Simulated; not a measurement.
`C=C/C=C\C` + `CC` → `C/C=C\CC` + `C=C` at 500 K and 1 bar (formal exchange of groups at a C–C bond).

Gas-phase electronic energies from the program, PBE0-D4/def2-TZVP geometries. CBS: MP2 limit from def2 TZ/QZ plus the TZ coupled-cluster correction, frozen cores. This one scheme is used for every species. Double bonds are as drawn, so ΔE can hold a change between cis and trans. Each species was taken in one conformer, which may not be the lowest.

| species | CCSD(T)/CBS energy (Eh) | H − E (kJ/mol) | S (J/(mol·K)) |
| --- | --- | --- | --- |
| `C=C/C=C\C` | -195.04109 | 341.4 | 379.9 |
| `CC` | -79.71954 | 220.5 | 259.9 |
| `C/C=C\CC` | -196.26940 | 406.4 | 401.5 |
| `C=C` | -78.48111 | 155.1 | 245.3 |

H − E and S are ideal-gas, rigid-rotor, harmonic terms from PBE0-D4/def2-TZVP, for one conformer and one mirror image of each species. 1 Eh = 2625.50 kJ/mol, R = 8.31446 J/(mol·K).

Task: By hand: ΔE, ΔH, ΔS and ΔG.

Result: ΔE = (-196.26940) + (-78.48111) − (-195.04109) − (-79.71954) = 0.01012 Eh = 26.6 kJ/mol. Δ(H − E) = 406.4 + 155.1 − 341.4 − 220.5 = -0.4, so ΔH = 26.2 kJ/mol. ΔS = 401.5 + 245.3 − 379.9 − 259.9 = 7.0 J/(mol·K). ΔG = 26.2 − 500 × (7.0)/1000 = 22.7 kJ/mol.

Task: By hand: the equilibrium constant, and the temperature at which ΔG would vanish if ΔH and ΔS stayed fixed.

Result: log₁₀ K = −ΔG/(RT ln 10) = -2.4. ΔG = 0 at ΔH/ΔS = 3743 K, far beyond where these terms or the molecules hold.

The number of gas molecules stays the same, so ΔS is small and ΔH decides. A doubt of 5 kJ/mol in ΔE shifts log₁₀ K by 0.5 here. Other conformers and mirror images would add mixing entropy, several J/(mol·K) or more a flexible species. Modes under 60 cm⁻¹, often nearly free rotors, make the harmonic entropy too high. These are equilibria of isolated gas molecules and say nothing of rates. Largest T1 diagnostic: 0.011 (customary marks: 0.02 for closed shells, 0.045 for open ones).

Wall-clock times of runs on species here (6 to 15 atoms): PBE0-D4/def2-TZVP relaxation (4 runs), 2.7 to 39 s each; PBE0-D4/def2-TZVP vibrational analysis (4 runs), 12 s to 4.2 min each. They ran on 2 to 4 threads of various AMD EPYC, Arm Neoverse and Intel Xeon processors (where recorded). Some hosts were shared with other jobs. The program was a development build.
